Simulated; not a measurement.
Gas-phase electronic energies from the program, PBE0-D4/def2-TZVP geometries. CBS: MP2 limit from def2 TZ/QZ plus the TZ coupled-cluster correction, frozen cores. DFT in def2-TZVPP. Each species was taken in one conformer, which may not be the lowest.

`C=NC(C)(O)F` → `CC(N)(F)C=O`  (isomerisation)

```csv
level,ΔE (kJ/mol)
PBE,-24.8
SCS-MP2/def2-TZVPP,-21.8
```

(1) What does CCSD(T)/CBS give? (An estimate is asked.)

Largest T1 diagnostic among the species: 0.013.

Answers

(1) Computed: -18.8 kJ/mol. The listed levels differ from it by -6.0, -3.0 kJ/mol.

CCSD(T)/CBS has its own doubt, a few kJ/mol and more with outer-core shells, so smaller differences from it don't rank the levels.

Wall times of runs on species here: CCSD(T)/def2-TZVPP single point (2 runs), 2.7 to 5.6 min each. They ran on 4 threads of Arm Neoverse V2 (where recorded). Some shared hosts; development build.
